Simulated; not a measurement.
in.yaml

```yaml
crystal:
  periodic: [false, false, false]
  atoms:
    - {symbol: Si, position_ang: [0.000000, 0.000000, 0.000000]}
    - {symbol: As, position_ang: [0.000000, 0.000000, 2.324200]}
basis:
  gaussian: {orbitals: cc-pVTZ}
total_charge: 1
magnetization: {spin_polarized: false, initial_magnetization: 2}
correlation: {active_space: {ras: {orbitals: [3, 2, 53], electrons: 8, max_holes: 2, max_particles: 2}, fixed_orbitals: true}}
scf: {lower_state_search: full}
```

```sh
$ dft run in.yaml --threads 1 --pin off --events-out ev --progress --plain --max-ram 2393MiB
```

The program prints:

```
497 factors; integrals over basis functions are off by at most 9.4e-4 eV
mean field evaluation 1: about -68648.1875 eV, gradient 1.4e1 eV
mean field evaluation 2: about -68648.2543 eV, gradient 1.4e1 eV
mean field evaluation 4: about -68649.3613 eV, gradient 1.5e0 eV
mean field evaluation 8: about -68649.4043 eV, gradient 4.6e-1 eV
mean field evaluation 16: about -68649.4171 eV, gradient 4.3e-2 eV
mean field evaluation 32: about -68650.5365 eV, gradient 1.8e-2 eV
mean field evaluation 64: about -68649.4171 eV, gradient 8.7e-4 eV
mean field evaluation 96: about -68649.6538 eV, gradient 1.6e0 eV
mean field evaluation 128: about -68649.4105 eV, gradient 2.7e-1 eV
mean field evaluation 160: about -68626.2767 eV, gradient 1.2e2 eV
mean field evaluation 192: about -68650.5354 eV, gradient 1.8e-1 eV
mean field evaluation 224: about -68650.5365 eV, gradient 1.1e-4 eV
mean field -68650.53654306 eV, -2522.8606849526 hartree, gradient 2.5e-6 eV, S^2 2.000000; 15 other end points of the search recorded, 0 dependent functions left out
reference -68650.53654306 eV, -2522.8606849526 hartree; 24, 22 occupied and 53, 55 virtual orbitals, 497 factors
state -68655.28339496 eV, -2523.0351285422 hartree
Total energy: -68655.28339496 eV, -2523.0351285422 hartree
```

Natural occupations: 1.9636 1.9430 1.9219 0.9848 0.9848 0.0360 0.0360 0.0351 0.0137 0.0137 0.0110 0.0079 0.0079 0.0046 0.0039 0.0039 0.0039 0.0028 0.0028 0.0024 0.0023 0.0023 0.0023 0.0009.

Ran on 1 thread of Intel Xeon 6975P-C, shared host: 6 s wall, 0.15 GiB peak host memory.
